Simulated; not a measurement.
Input file for the program: R-CCSD(T)/aug-cc-pV(D+d)Z on SiH4 (SMILES [SiH4]) with ghost functions. Files ending in .json are basis or fitting sets from the Basis Set Exchange.

Input:
```yaml
crystal:
  periodic: [false, false, false]
  atoms:
    - {symbol: Si, position_ang: [-0.04871817, 0.11757616, 3.67885800]}
    - {symbol: H, position_ang: [0.65738185, 1.29737057, 3.13200254]}
    - {symbol: H, position_ang: [-0.08581372, 0.20769549, 5.15641374]}
    - {symbol: H, position_ang: [0.66490694, -1.11557693, 3.27938529]}
    - {symbol: H, position_ang: [-1.43182642, 0.08126914, 3.15402732]}
basis:
  gaussian:
    orbitals: aug-cc-pV_D+d_Z.json
    ghost_atoms:
      - {symbol: C, position_ang: [0.04923857, -0.11821289, -0.08035271]}
      - {symbol: H, position_ang: [-0.18798148, 0.90473633, 0.20852291]}
      - {symbol: H, position_ang: [1.02349754, -0.39274876, 0.32162086]}
      - {symbol: H, position_ang: [-0.70970760, -0.79264067, 0.31376523]}
      - {symbol: H, position_ang: [0.07115905, -0.19236641, -1.16675698]}
magnetization: {spin_polarized: false}
correlation: {method: ccsd_t, electrons: outside_noble_gas}
scf: {lower_state_search: off}
```

Question: What total energy does the run end on?

Answer: -291.4072 hartree (reference determinant -291.2506, T1 diagnostic 0.011).

Question: How many basis functions does it have, and what does it roughly cost on one machine?

Answer: 127 functions; about 11 core-seconds (a rough figure).
